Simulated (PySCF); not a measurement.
**One shape, several levels: C2H2N2O (SMILES c1ncon1)**

Wanted: a comparison of 3 runs (CCSD(T)/ANO-RCC-MB, CCSD(T)/ANO-RCC-VDZ, CCSD(T)/ANO-RCC-VDZP) of C2H2N2O. Input form: a Python script.

The calculation is run with PySCF 2.14.0.

## (1) The molecule

The species is C2H2N2O (7 atoms), meant as a singlet with charge 0. As SMILES, `c1ncon1`. The coordinates come from a GFN2-xTB relaxation.

Bond lengths: C1–N2 1.360 Å, N2–C3 1.294 Å, C3–O4 1.329 Å, C1–N5 1.298 Å, O4–N5 1.356 Å, C1–H6 1.069 Å, C3–H7 1.071 Å. Angles: C1–N2–C3 102.3°, N2–C1–N5 113.3°, N2–C3–O4 113.0°, C3–O4–N5 106.5°, C1–N5–O4 104.9°, N2–C1–H6 123.5°, N5–C1–H6 123.2°, N2–C3–H7 127.3°, O4–C3–H7 119.7°.

## (2) A single-point energy at CCSD(T)/ANO-RCC-MB (sfX2C) (run 1)

The input, calc.py:

```python
from pyscf import gto, cc

system = gto.M(
    atom='''
C   -0.669300   0.798840   0.101020
N    0.334670   0.313470   0.879740
C    0.766100  -0.686540   0.181370
O    0.103640  -0.846730  -0.959140
N   -0.833900   0.131600  -1.000400
H   -1.265580   1.645520   0.367410
H    1.564370  -1.356160   0.429990
''',
    max_memory=1860,
    spin=0,
    basis='ano-rcc-mb',
    verbose=3,
)

myscf = system.RHF()
myscf = myscf.x2c()
myscf.conv_tol = 1e-10
myscf.kernel()
if not myscf.converged:
    myscf = myscf.newton().run(myscf.mo_coeff, myscf.mo_occ)

mycc = cc.CCSD(myscf, frozen=5)
mycc.kernel()
e_t = mycc.ccsd_t()
e_tot = mycc.e_tot + e_t
print(f'total energy: {e_tot:.8f} hartree')
```

Run with:

```bash
$ OMP_NUM_THREADS=1 python calc.py
```

Output:

```text
converged SCF energy = -260.396730077946
E(CCSD) = -260.7138030643495  E_corr = -0.3170729864030712
CCSD(T) correction = -0.00982257633590772
total energy: -260.72362564 hartree
```

Wall time 3.3 s (1 thread of Arm Neoverse V2, shared host); peak memory 0.14 GiB.

## (3) A single-point energy at CCSD(T)/ANO-RCC-VDZ (sfX2C) (run 2)

The input, input.py:

```python
# c1ncon1
from pyscf import gto, scf, cc

molecule = gto.M(
    atom='''
C       -0.669300       0.798840       0.101020
N        0.334670       0.313470       0.879740
C        0.766100      -0.686540       0.181370
O        0.103640      -0.846730      -0.959140
N       -0.833900       0.131600      -1.000400
H       -1.265580       1.645520       0.367410
H        1.564370      -1.356160       0.429990
''',
    verbose=4,
    max_memory=1860,
    basis='ano-rcc-vdz',
    spin=0,
)

mf = scf.RHF(molecule)
mf = mf.sfx2c1e()
mf.conv_tol = 1e-10
mf.kernel()
if not mf.converged:
    mf = mf.newton().run(mf.mo_coeff, mf.mo_occ)

mycc = cc.CCSD(mf, frozen=5)
mycc.kernel()
e_t = mycc.ccsd_t()
e_tot = mycc.e_tot + e_t
print('E = %.10f Eh' % e_tot)
```

Run with:

```bash
$ OMP_NUM_THREADS=1 python input.py
```

Output:

```text
PySCF version 2.14.0

[... 69 lines left out ...]
converged SCF energy = -260.643372598203
[... 12 lines left out ...]
Init t2, MP2 energy = -261.171234379725  E_corr(MP2) -0.527861781521305
[... 14 lines left out ...]
CCSD converged
[... 2 lines left out ...]
E = -261.1999525507 Eh
```

It took 6 s on 1 thread of Arm Neoverse V2, shared host; peak memory 0.16 GiB.

## (4) A single-point energy at CCSD(T)/ANO-RCC-VDZP (sfX2C) (run 3)

The input, input.xyz:

```xyz
7

C     -0.669300     0.798840     0.101020
N      0.334670     0.313470     0.879740
C      0.766100    -0.686540     0.181370
O      0.103640    -0.846730    -0.959140
N     -0.833900     0.131600    -1.000400
H     -1.265580     1.645520     0.367410
H      1.564370    -1.356160     0.429990
```

The input, calc.py:

```python
from pyscf import gto, scf, cc

mol = gto.M(
    atom='input.xyz',
    max_memory=1860,
    verbose=3,
    basis='ano-rcc-vdzp',
)

mf = scf.RHF(mol)
mf = mf.x2c()
mf.conv_tol = 1e-10
mf.kernel()
if not mf.converged:
    mf = mf.newton().run(mf.mo_coeff, mf.mo_occ)

mycc = cc.CCSD(mf, frozen=5)
mycc.kernel()
e_t = mycc.ccsd_t()
e_final = mycc.e_tot + e_t
print('E = %.10f Eh' % e_final)
```

Run with:

```bash
$ OMP_NUM_THREADS=1 python calc.py
```

Output:

```text
converged SCF energy = -260.827213067476
E(CCSD) = -261.6230416135705  E_corr = -0.7958285460946879
CCSD(T) correction = -0.0353063433878676
E = -261.6583479570 Eh
```

Wall time 38 s (1 thread of Arm Neoverse V2, shared host); peak memory 0.38 GiB.

## (5) Overview of the runs

```tsv
run	level	energy (Eh)	dipole moment (D) of the reference	HOMO energy (eV)	LUMO energy (eV)	wall time
1	CCSD(T)/ANO-RCC-MB (sfX2C)	-260.723626	1.17	-12.97	2.41	3.3 s
2	CCSD(T)/ANO-RCC-VDZ (sfX2C)	-261.199953	1.52	-12.09	2.53	6 s
3	CCSD(T)/ANO-RCC-VDZP (sfX2C)	-261.658348	1.45	-11.31	2.47	38 s
```

## (6) Outcome

| quantity | value |
| --- | --- |
| run 3: total energy | -261.65835 Eh |
| run 3: dipole moment (Hartree–Fock density) | 1.45 D |
| run 3: HOMO energy (Hartree–Fock orbitals) | -11.31 eV |
| run 3: LUMO energy (Hartree–Fock orbitals) | 2.47 eV |
| run 3: HOMO–LUMO gap (Hartree–Fock orbitals) | 13.79 eV |
| run 3: correlation energy (5 core orbitals frozen) | -831.1 mEh |
| run 3: (T) correction | -35.31 mEh |
| run 3: T1 diagnostic | 0.018 |

In run 1 the basis is minimal, so the values are rough. All runs together took 47 s, the longest 38 s.
